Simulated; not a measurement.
Reactions of C$_{4}$H$_{7}$F, SMILES `FC1CCC1`.

Isolated molecules relaxed with PBE0-D4/def2-TZVP; ΔE leaves out vibrations. CBS: MP2 limit from def2 TZ/QZ plus the TZ coupled-cluster correction, frozen cores. This one scheme is used for every species, atoms too. Functionals use def2-TZVPP. No spin–orbit coupling; open shells (•) take unrestricted orbitals. Spin–orbit coupling would lower the free atoms: a little for C, F. Each species was taken in one conformer, which may not be the lowest.

```
                         reaction  B2PLYP (kJ/mol)  CCSD/CBS(def2) (kJ/mol)  r2SCAN-D4 (kJ/mol)  PBE-D4 (kJ/mol)  CCSD(T)/CBS(def2) (kJ/mol)
     `FC1CCC1` → 4 C• + F• + 7 H•             4816                     4793                4878             4990                        4859
`FC1CCC1` + H₂O → `OC1CCC1` + H–F               11                        8                  13               10                           7
           `FC1CCC1` → `CC(C)=CF`              -28                      -17                 -24              -22                         -19
         `FC1CCC1` → `C/C=C(/C)F`              -41                      -29                 -38              -34                         -31
`FC1CCC1` + NH₃ → `NC1CCC1` + H–F                6                       -3                   9                4                          -4
    `FC1CCC1` → `[CH]1CCC1`• + F•              491                      493                 483              512                         507
```

Largest T1 diagnostic: 0.011, for `[CH]1CCC1`•.

Wall-clock times of runs on species here (2 to 14 atoms): PBE-D4/def2-TZVPP single point (9 runs), 0.2 to 3.1 s each on 2 to 4 threads, plus one NVIDIA H100 GPU for one of the runs; PBE0-D4/def2-TZVP vibrational analysis (7 runs), 0.8 s to 2.2 min each on 2 to 4 threads. They ran on various AMD EPYC, Arm Neoverse and Intel Xeon processors (where recorded). Some hosts and some GPUs were shared with other jobs. The program was a development build.
